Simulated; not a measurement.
# Which isomer of C4H11P gives these data?

These gas-phase data were calculated for one isomer of C4H11P at r2SCAN-D4/def2-SVP (harmonic, unscaled wavenumbers; equilibrium rotational constants with average atomic masses):

```
rotational constants            : 5.775, 2.592, 2.037 GHz
all wavenumbers above 1500 cm⁻¹ : 3147, 3139, 3122, 3121, 3111, 3110, 3031, 3021, 3020, 3018, 2357
```

Candidates:

(1) `CCP(C)C`, a singlet
(2) `CPC(C)C`, a singlet

Q: Which candidate do the data belong to?

A: Candidate (2). The band at 2357 cm⁻¹ lies where the P–H stretch is expected; (1) has no mode between 2250 and 2520 cm⁻¹.

The same quantities for all candidates:

```
     rotational constants (GHz)                                       wavenumbers above 1500 cm⁻¹  E above the lowest, r2SCAN-D4/def2-SVP (kcal/mol)
(1)         5.515, 2.664, 2.117  3144, 3143, 3127, 3124, 3124, 3121, 3073, 3029, 3017, 3015, 3007                                                0.0
(2)         5.775, 2.592, 2.037  3147, 3139, 3122, 3121, 3111, 3110, 3031, 3021, 3020, 3018, 2357                                                3.9
```

Harmonic stretches to hydrogen usually lie a few per cent above observed fundamentals. Each candidate is one conformer. Programs: an electronic-structure code.

Timing: 4 timed runs behind this (inputs of 16 atoms) needed 49 s to 14 min of wall time each, on 2 threads of AMD EPYC (Zen 3). Launch command: `dft run input.yaml --threads 2 --pin off --max-ram 4350MiB --events-out events.jsonl --progress --plain --runs-dir runs`. The hosts were shared, and the program was a development build.
